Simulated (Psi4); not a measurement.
**UB3LYP/def2-SVPD run of SiN2H5 (SMILES N[SiH]N)**

What is the vertical electron affinity of SiN2H5 at UB3LYP/def2-SVPD? 

The calculation is run with Psi4 1.11.

3 further runs of the same task are left out: 3 set aside as unsound or not needed.

## 1. The molecule

SiN2H5: 8 atoms, total charge 0, spin state doublet. As SMILES, `N[SiH]N`. Geometry: relaxed at PBE0-D4/def2-TZVP. This is one conformer, not always the lowest.

Bond lengths: N1–Si2 1.713 Å, Si2–N3 1.720 Å, N1–H4 1.008 Å, N1–H5 1.005 Å, Si2–H6 1.504 Å, N3–H7 1.008 Å, N3–H8 1.008 Å. Angles: N1–Si2–N3 106.1°, N1–Si2–H6 117.2°, N3–Si2–H6 103.6°, Si2–N1–H4 122.2°, Si2–N1–H5 121.8°, Si2–N3–H7 120.2°, Si2–N3–H8 119.6°, H4–N1–H5 112.8°, H7–N3–H8 111.5°.

## 2. A single-point energy at UB3LYP/def2-SVPD

input.json reads:

```json
{
  "schema_name": "qcschema_input",
  "schema_version": 1,
  "molecule": {
    "schema_name": "qcschema_molecule",
    "schema_version": 2,
    "symbols": ["N", "Si", "N", "H", "H", "H", "H", "H"],
    "geometry": [-1.94074873, 1.17559862, -1.45187658, 0.99720848, 1.09585218, -0.09580911, 1.49193878, -1.98912572, 0.80332258, -3.43533312, 0.27306543, -0.68899415, -2.45021889, 2.54999643, -2.65846671, 1.3537998, 2.55887815, 2.31510348, 1.38101185, -3.39016867, -0.48225811, 2.7758187, -2.38199978, 2.15334292],
    "molecular_charge": 0,
    "molecular_multiplicity": 2,
    "fix_symmetry": "c1",
    "fix_com": true,
    "fix_orientation": true
  },
  "driver": "energy",
  "model": {
    "method": "b3lyp",
    "basis": "def2-SVPD"
  },
  "keywords": {
    "reference": "uks",
    "puream": true,
    "e_convergence": 1e-09,
    "d_convergence": 1e-08,
    "scf_type": "pk",
    "dft_radial_points": 99,
    "dft_spherical_points": 590,
    "maxiter": 100,
    "scf_properties": ["DIPOLE", "MULLIKEN_CHARGES", "MAYER_INDICES"]
  }
}
```

Launch:

```
$ psi4 --qcschema input.json -n 1 --memory 2200MB
```

stdout, cut to the lines that bear on the results:

```text
[...]
  Running in c1 symmetry.
[...]
  Nuclear repulsion =  111.028710903504304
[...]
  Multiplicity = 2
[...]
  Nalpha       = 17
  Nbeta        = 16
[...]
    Number of basis functions: 104
[...]
   @UKS iter   1:  -401.40663207281648   -3.83577e-02   9.85341e-03 ADIIS/DIIS
[...]
   @UKS iter  13:  -401.86892515020776   -3.06954e-12   5.82833e-09 DIIS
[...]
   @S^2 Observed:                7.520296323E-01
[...]
    Orbital Energies [Eh]
    ---------------------
    Alpha Occupied:
       1A    -66.127146     2A    -14.314810     3A    -14.307402
       4A     -5.287580     5A     -3.651938     6A     -3.649351
       7A     -3.648195     8A     -0.854276     9A     -0.830226
      10A     -0.533045    11A     -0.501341    12A     -0.493292
      13A     -0.416834    14A     -0.370616    15A     -0.306005
      16A     -0.268947    17A     -0.176191
    Alpha Virtual:
      18A      0.011966    19A      0.020390    20A      0.057749
      21A      0.077191    22A      0.084758    23A      0.091918
      24A      0.097406    25A      0.118392    26A      0.132719
[...]
  @UKS Final Energy:  -401.86892515020776
   => Energetics <=
    Nuclear Repulsion Energy =            111.0287109035043045
    One-Electron Energy =                -773.4373899716315464
    Two-Electron Energy =                 290.1205455892523446
    DFT Exchange-Correlation Energy =     -29.5807916713329107
    Empirical Dispersion Energy =           0.0000000000000000
    VV10 Nonlocal Energy =                  0.0000000000000000
    Total Energy =                       -401.8689251502077582
[...]
 Multipole Moments:
 ------------------------------------------------------------------------------------
     Multipole            Electronic (a.u.)      Nuclear  (a.u.)        Total (a.u.)
 ------------------------------------------------------------------------------------
 L = 1.  Multiply by 2.5417464519 to convert [e a0] to [Debye]
 Dipole X            :        -10.6289316           10.4443274           -0.1846042
 Dipole Y            :         -9.5982194            9.2570124           -0.3412070
 Dipole Z            :          5.1871588           -5.2424781           -0.0553193
 Magnitude           :                                                    0.3918688
[...]
  Mulliken Charges: (a.u.)
   Center  Symbol    Alpha    Beta     Spin     Total
       1     N     3.48123  3.43768  0.04356  0.08109
       2    SI     7.29081  6.52930  0.76151  0.17989
       3     N     3.54257  3.41145  0.13112  0.04598
       4     H     0.54878  0.52372  0.02505 -0.07250
       5     H     0.54333  0.56039 -0.01707 -0.10372
       6     H     0.52027  0.43957  0.08070  0.04015
       7     H     0.52234  0.53863 -0.01630 -0.06097
       8     H     0.55068  0.55925 -0.00857 -0.10992
   Total alpha = 17.00000, Total beta = 16.00000, Total charge = -0.00000
[...]
```

The result, in JSON:

```text
{
 "driver": "energy",
 "model": {
  "method": "b3lyp",
  "basis": "def2-SVPD"
 },
 "success": true,
 "return_result": -401.86892515020776,
 "properties": {
  "calcinfo_nbasis": 104,
  "calcinfo_nmo": 104,
  "calcinfo_nalpha": 17,
  "calcinfo_nbeta": 16,
  "calcinfo_natom": 8,
  "nuclear_repulsion_energy": 111.0287109035043,
  "return_energy": -401.86892515020776,
  "scf_one_electron_energy": -773.4373899716315,
  "scf_two_electron_energy": 290.12054558925234,
  "scf_xc_energy": -29.58079167133291,
  "scf_dipole_moment": [-0.18460419166275877, -0.34120702778142764, -0.05531928720139412],
  "scf_total_energy": -401.86892515020776,
  "scf_iterations": 13
 }
}
```

Wall time 35 s (1 thread of Intel Xeon Platinum 8488C (Sapphire Rapids), shared host); peak memory 1.1 GiB.

## 3. The singlet anion at the same level

h5n2si.xyz reads:

```xyz
8
H5N2Si
N     -1.027000     0.622100    -0.768300
Si     0.527700     0.579900    -0.050700
N      0.789500    -1.052600     0.425100
H     -1.817900     0.144500    -0.364600
H     -1.296600     1.349400    -1.406800
H      0.716400     1.354100     1.225100
H      0.730800    -1.794000    -0.255200
H      1.468900    -1.260500     1.139500
```

calc.py reads:

```python
import psi4

psi4.set_memory(2200000000)
psi4.set_num_threads(1)
psi4.core.set_output_file('output.dat', False)

with open('h5n2si.xyz') as f:
    atoms = ''.join(f.readlines()[2:])
mol = psi4.geometry('-1 1\n' + atoms + 'symmetry c1')

psi4.set_options({
    'reference': 'rks',
    'puream': True,
    'e_convergence': 1e-09,
    'd_convergence': 1e-08,
    'scf_type': 'pk',
    'dft_radial_points': 99,
    'dft_spherical_points': 590,
})

energy_value, wavefunction = psi4.energy('b3lyp/def2-SVPD', return_wfn=True)
psi4.oeprop(wavefunction, 'MAYER_INDICES', 'QUADRUPOLE', 'LOWDIN_CHARGES')
print(f'total energy {energy_value:.8f} hartree = {energy_value * 27.211386:.5f} eV')
```

Launch:

```
$ python calc.py
```

output.dat, cut to the lines that bear on the results:

```text
[...]
  Running in c1 symmetry.
[...]
  Nuclear repulsion =  111.028710907775093
[...]
  Multiplicity = 1
[...]
  Nalpha       = 17
  Nbeta        = 17
[...]
    Number of basis functions: 104
[...]
   @RKS iter   1:  -401.25297895482367    1.15296e-01   1.06813e-02 DIIS/ADIIS
[...]
   @RKS iter  13:  -401.86166956913206   -3.35376e-12   2.05126e-09 DIIS
[...]
    Orbital Energies [Eh]
    ---------------------
    Doubly Occupied:
       1A    -65.882457     2A    -14.114485     3A    -14.107568
       4A     -5.044274     5A     -3.407621     6A     -3.406587
       7A     -3.403660     8A     -0.655825     9A     -0.633656
      10A     -0.323975    11A     -0.309321    12A     -0.296609
      13A     -0.214925    14A     -0.153889    15A     -0.098851
      16A     -0.070447    17A      0.077485
[...]
  @RKS Final Energy:  -401.86166956913206
   => Energetics <=
    Nuclear Repulsion Energy =            111.0287109077750927
    One-Electron Energy =                -780.4116484168807801
    Two-Electron Energy =                 297.2760642432070313
    DFT Exchange-Correlation Energy =     -29.7547963032334337
    Empirical Dispersion Energy =           0.0000000000000000
    VV10 Nonlocal Energy =                  0.0000000000000000
    Total Energy =                       -401.8616695691320615
[...]
 Multipole Moments:
 ------------------------------------------------------------------------------------
     Multipole            Electronic (a.u.)      Nuclear  (a.u.)        Total (a.u.)
 ------------------------------------------------------------------------------------
 L = 1.  Multiply by 2.5417464519 to convert [e a0] to [Debye]
 Dipole X            :          0.1743028           -1.0399584           -0.8656556
 Dipole Y            :         -0.3356444           -0.9494806           -1.2851250
 Dipole Z            :         -0.3890352            0.7702429            0.3812078
 Magnitude           :                                                    1.5956896
 L = 2.  Multiply by 1.3450342976 to convert [e a0^2] to [Debye ang]
 Quadrupole XX       :       -110.1683690           81.8460767          -28.3222923
 Quadrupole XY       :         35.7135265          -39.3609124           -3.6473858
[...]
```

Standard output:

```text
total energy -401.86166957 hartree = -10935.21301 eV
```

It took 23 s on 1 thread of Intel Xeon Platinum 8488C (Sapphire Rapids), shared host; peak memory 1.1 GiB.

## 4. What came out

At UB3LYP/def2-SVPD:

```
                                                            quantity          value
                                        doublet SiN2H5: total energy  -401.86893 Eh
                                       doublet SiN2H5: dipole moment         1.00 D
                  doublet SiN2H5: HOMO energy (highest over α and β)       -4.79 eV
                   doublet SiN2H5: LUMO energy (lowest over α and β)       -1.81 eV
                                                doublet SiN2H5: ⟨S²⟩          0.752
                                         singlet anion: total energy  -401.86167 Eh
                                          singlet anion: HOMO energy        2.11 eV
                                          singlet anion: LUMO energy        4.54 eV
singlet anion: HOMO–LUMO gap (to an unbound level, set by the basis)        2.43 eV
                   vertical electron affinity (to the singlet anion)      -0.197 eV
```

The anion lies 0.20 eV (19.0 kJ/mol) above the neutral: the electron isn't bound at this level, and such a value depends on the basis. Mulliken charges (doublet SiN2H5) run from -0.11 on H8 to +0.18 on Si2; in a basis this large or diffuse they mean little. The HOMO (singlet anion) lies at positive energy, 2.11 eV; only total energies tell whether the electron is bound.
